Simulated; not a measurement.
Question: Name a neutral molecule of C and H with size of the dipole moment (PBE/def2-TZVPP) between 0.00 and 0.30 D and size of the dipole moment (ωB97M-V/def2-TZVPP) between 0.00 and 0.30 D (PBE0-D4/def2-TZVP geometry).

Answer: `C1CCCCC1` (0.00 D, 0.00 D); `[CH2][CH2]` (triplet) (0.00 D, 0.00 D); `C/C=C\C` (0.26 D, 0.24 D); `C/C=C/C` (0.00 D, 0.00 D); `C[CH]CC`• (0.26 D, 0.25 D); `C1C[C@H]2C[C@@H]12` (0.27 D, 0.26 D). Other molecules can fit too; these were computed, each in one conformer that needn't be the lowest.

Wall times of runs on species here: PBE0-D4/def2-TZVP vibrational analysis (5 runs), 7 s to 2.6 min each. They ran on 4 threads of Arm Neoverse V1. Shared hosts; development build.
